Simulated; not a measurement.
A nudged elastic band was laid between two geometries of BFH4O (7 atoms, charge 0, multiplicity 1).

Method: RKS B3LYP-D4/6-31G*.

```json
{"movable images": "5", "climbing image": "yes", "spring": "5.0 eV/Å²", "optimiser": "quadratic models (default)", "start path": "through a guess of the saddle point", "force threshold": "0.03 eV/Å", "iteration limit": "60", "end points": "relaxed"}
```

Initial state:

```xyz
7
Properties=species:S:1:pos:R:3
B -0.007 0.027 0.053
F -0.380 0.484 1.293
H 1.148 0.188 -0.243
H -0.858 0.051 -0.798
O 0.029 -1.751 0.355
H -0.873 -1.989 0.637
H 0.584 -1.863 1.148
```

Final state:

```xyz
7
Properties=species:S:1:pos:R:3
B 0.030 -0.414 -0.498
F 0.088 -0.088 2.358
H 1.080 0.147 -0.517
H -0.955 -0.002 -1.042
O 0.000 -1.613 0.162
H -0.877 -2.027 0.135
H 0.275 -0.857 1.846
```

Problem. Which bonds break or form, and what moves?

Solution. Bonds broken: B1–F2, O5–H7. Bonds formed: F2–H7. BFH4O becomes BH3O + FH.

Problem. What energy profile does the band end with?

Solution. The forces met the threshold. The highest image is number 3 of 0 to 6, 83.5 kJ/mol above the first end and 39.7 kJ/mol above the last; the last end lies 43.8 kJ/mol above the first. A vibrational analysis at the climbing image gives one clearly imaginary mode, 830i cm⁻¹: a first-order saddle point. The orbitals stay closed-shell, which can raise the energy where a bond breaks towards radicals; this wasn't checked here.

| image | path coordinate (Å) | energy (kJ/mol) | B1–F2 (Å) | O5–H7 (Å) | F2–H7 (Å) |
| --- | --- | --- | --- | --- | --- |
| 0 | 0.00 | 0.0 | 1.37 | 0.97 | 2.54 |
| 1 | 0.56 | 0.8 | 1.37 | 0.97 | 2.30 |
| 2 | 1.12 | 13.6 | 1.42 | 0.99 | 1.74 |
| 3 | 1.68 | 83.5 | 1.68 | 1.32 | 1.11 |
| 4 | 2.12 | 56.6 | 2.10 | 1.71 | 0.96 |
| 5 | 2.57 | 44.9 | 2.56 | 1.91 | 0.94 |
| 6 | 3.02 | 43.8 | 2.88 | 1.87 | 0.94 |

Problem. What is the geometry of the highest image?

Solution. 
```xyz
7
Properties=species:S:1:pos:R:3:forces:R:3
B 0.069 -0.270 -0.075 0.00 0.00 0.02
F -0.046 0.104 1.554 0.00 -0.01 -0.01
H 1.121 0.151 -0.439 0.00 0.00 -0.01
H -0.958 0.047 -0.595 0.00 0.00 0.00
O 0.133 -1.715 0.361 0.01 -0.01 0.01
H -0.703 -2.171 0.178 -0.01 0.00 -0.01
H 0.027 -0.999 1.459 0.00 0.01 0.00
```

Problem. What are the harmonic wavenumbers there?

Solution. 830i, 532, 597, 779, 821, 846, 950, 1124, 1220, 1258, 1291, 2026, 2624, 2726, 3768 cm⁻¹.

Time of the run: 71 s on 1 thread of Arm Neoverse V1, with other jobs on the host, peak memory 0.086 GiB.
